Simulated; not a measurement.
A first try at a search for lower mean-field states of CHNS, SMILES N#CS, using the program, Python API.

Input file `chns.xyz`:
```text
4

N     1.00430   -0.24020    1.49400
C     0.37110   -0.29450    0.48290
S    -0.51030   -0.40500   -0.98180
H    -0.80960    0.87930   -1.01540
```

`states.py`:
```python
import dft as az
import numpy as np

molecule = az.Crystal.molecule_from_extxyz("chns.xyz")
symbols = [site.symbol for site in molecule.cartesian_sites]

start = np.array([site.position_ang for site in molecule.cartesian_sites])
for factor in [1.0, 1.25, 1.6]:
    xyz = (start - start.mean(axis=0)) * factor
    scaled = az.Crystal.molecule()
    for symbol, place in zip(symbols, xyz):
        scaled = scaled.atom(symbol, place.tolist())
    setup = (
        scaled.calculation()
        .basis(gaussian="cc-pVDZ")
        .functional("hf")
        .basis(500)
        .spin("collinear")
    )
    for search in ("off", "standard"):
        try:
            summary = setup.scf(lower_state_search=search).run(threads=1, backend="cpu").report
        except az.DftError as error:
            print(f"x{factor} search {search}: {type(error).__name__}")
            continue
        state = summary["mean_field"]["state"]
        print(f"all distances x{factor}, search {search:8s} E = {summary['free_energy_ev']:.5f} eV  <S^2> = {abs(state['spin_squared']):.3f}  other states met: {len(summary['mean_field']['others'])}")
```

Output of `python states.py`:
```text
x1.0 search off: RefusalError
x1.0 search standard: RefusalError
x1.25 search off: RefusalError
x1.25 search standard: RefusalError
x1.6 search off: RefusalError
x1.6 search standard: RefusalError
```

Why does it end like this?

The fault: a plane-wave cutoff beside a Gaussian basis. Mended:

```diff
--- before
+++ after
@@ -16,3 +16,2 @@
         .functional("hf")
-        .basis(500)
         .spin("collinear")
```

After the fix:

```console
$ python states.py
all distances x1.0, search off      E = -13344.66211 eV  <S^2> = 0.000  other states met: 0
all distances x1.0, search standard E = -13344.66211 eV  <S^2> = 0.000  other states met: 1
all distances x1.25, search off      E = -13337.82712 eV  <S^2> = 0.000  other states met: 0
all distances x1.25, search standard E = -13339.96640 eV  <S^2> = 1.642  other states met: 6
all distances x1.6, search off      E = -13334.36220 eV  <S^2> = 2.984  other states met: 0
all distances x1.6, search standard E = -13335.81793 eV  <S^2> = 3.589  other states met: 8
```

What to keep in mind:
- Total energies depend on the basis set; only differences at equal settings carry meaning.
- The count of other states can hold repeated and symmetry-equivalent ends of the search; scaling all distances is a test, and for more than two atoms no physical path.
- The structure is a rough, unrelaxed start.
- The expectation value of S² is noticeably off S(S+1) in at least one run, so that state is spin-contaminated.
- It ran for 8.4 s on 1 thread of Arm Neoverse V2 (shared host), peak memory 0.17 GiB.
